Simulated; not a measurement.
in.yaml

```yaml
crystal:
  periodic: [false, false, false]
  atoms:
    - {symbol: Si, position_ang: [0.000000, -0.386578, 1.794001]}
    - {symbol: P, position_ang: [0.000000, 0.701061, 0.000000]}
    - {symbol: Si, position_ang: [0.000000, -0.386578, -1.794001]}
basis:
  gaussian: {orbitals: cc-pVDZ, point_charges: [{charge: -1.00, position_ang: [4.812, -0.944, 0.006]}]}
total_charge: 1
magnetization: {spin_polarized: false, initial_magnetization: 2}
correlation: {method: mp2, electrons: outside_noble_gas}
```

```sh
$ dft run in.yaml --threads 1 --pin off --events-out ev --progress --plain --max-ram 2393MiB
```

Output:

```
562 factors; integrals over basis functions are off by at most 9.1e-4 eV
mean field evaluation 1: about -24985.3809 eV, gradient 1.9e1 eV
mean field evaluation 2: about -24985.7320 eV, gradient 1.9e1 eV
mean field evaluation 4: about -24987.5035 eV, gradient 1.4e0 eV
mean field evaluation 8: about -24987.5441 eV, gradient 2.6e-1 eV
mean field evaluation 16: about -24987.5461 eV, gradient 3.5e-2 eV
mean field evaluation 32: about -24988.3500 eV, gradient 9.1e-1 eV
mean field evaluation 64: about -24988.4595 eV, gradient 5.5e-2 eV
mean field evaluation 96: about -24988.4688 eV, gradient 7.3e-1 eV
mean field evaluation 128: about -24988.4096 eV, gradient 1.8e0 eV
mean field evaluation 160: about -24988.4434 eV, gradient 3.7e-1 eV
mean field evaluation 192: about -24988.0900 eV, gradient 8.1e-1 eV
mean field evaluation 224: about -24988.7494 eV, gradient 5.2e-1 eV
mean field evaluation 256: about -24988.4150 eV, gradient 8.7e-1 eV
mean field evaluation 288: about -24988.4528 eV, gradient 2.7e-1 eV
mean field -24988.78511762 eV, -918.3209150657 hartree, gradient 4.6e-6 eV, S^2 2.000000; 22 other end points of the search recorded, 0 dependent functions left out
mean field evaluation 320: about -24988.3548 eV, gradient 2.9e-2 eV
mean field evaluation 352: about -24988.4424 eV, gradient 2.7e0 eV
mean field evaluation 384: about -24988.4617 eV, gradient 1.0e0 eV
mean field evaluation 416: about -24988.9550 eV, gradient 6.9e-2 eV
mean field evaluation 448: about -24988.6296 eV, gradient 1.8e-3 eV
mean field evaluation 480: about -24988.5450 eV, gradient 2.0e-1 eV
mean field evaluation 512: about -24988.9244 eV, gradient 3.3e-1 eV
mean field evaluation 544: about -24988.5540 eV, gradient 1.4e-1 eV
mean field evaluation 576: about -24988.6296 eV, gradient 1.9e-2 eV
15 core orbitals not correlated: weight in the atoms' cores, before any rotation towards them, 1.000 or more for the frozen orbitals, at most 0.000 for the correlated occupied ones
reference -24988.78511762 eV, -918.3209150657 hartree; 7, 5 occupied and 32, 34 virtual orbitals, 562 factors
second order -5.92458187 eV of doubles, -0.09397160 eV of singles
Total energy: -24994.80367109 eV, -918.5420928262 hartree
```

Ran on 1 thread of AMD EPYC 9R45, shared host: 6.5 s wall, 0.18 GiB peak host memory.
